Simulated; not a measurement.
Two structures of C2H4O2, closed shell, reached by relaxing down either side of one saddle point (PBE0-D4/def2-TZVP). Energies are electronic, without zero-point energy. Computed with an electronic-structure code (basis: def2-TZVPP and def2-QZVPP); correlated methods freeze the cores. Extrapolation: Hartree–Fock as exp(−7.88 √X), correlation as X^−2.97. First:

H1  (-0.232, -0.221, -2.215)
O2  (0.090, 0.296, -1.463)
C3  (-0.236, -0.397, -0.356)
C4  (0.212, 0.305, 0.885)
O5  (-0.815, -1.447, -0.402)
H6  (1.294, 0.450, 0.858)
H7  (-0.246, 1.295, 0.935)
H8  (-0.066, -0.281, 1.757)
(Å)

Second:

H1  (-1.019, -1.020, -1.712)
O2  (0.849, 0.237, -1.464)
C3  (0.102, -0.056, -0.572)
C4  (0.248, 0.343, 0.862)
O5  (-0.998, -0.807, -0.768)
H6  (1.143, 0.946, 0.984)
H7  (-0.632, 0.906, 1.180)
H8  (0.306, -0.549, 1.489)
(Å)

(1) Which bonds change from the first to the second?

(2) Give the saddle point's structure and its height above each. (An estimate is asked for; the value comes from the calculation.)

T1 diagnostic: at most 0.018.

## Answers

(1) C₂H₄O₂ (CC(=O)O) → C₂H₄O₂ (CC(=O)O); bonds formed: H1–O5; bonds broken: H1–O2.

(2) By the calculation: 1.516 eV above the first and 1.516 eV above the second (CCSD(T) at an estimated basis limit (MP2 extrapolated from triple and quadruple zeta, plus CCSD(T) − MP2 in triple zeta)).
H1  (-0.482, -0.675, -1.824)
O2  (0.365, 0.264, -1.550)
C3  (-0.109, -0.184, -0.462)
C4  (0.240, 0.320, 0.885)
O5  (-0.943, -1.110, -0.698)
H6  (1.264, 0.688, 0.898)
H7  (-0.426, 1.154, 1.118)
H8  (0.092, -0.457, 1.632)
(Å)

For scale, one of the runs: CCSD(T)/def2-TZVPP, 180 basis functions (an equivalent command: `dft run in.yaml --threads 2`). Time: 48 s of wall clock on 2 CPU threads; the host was shared. Peak host memory: 1.9 GiB.
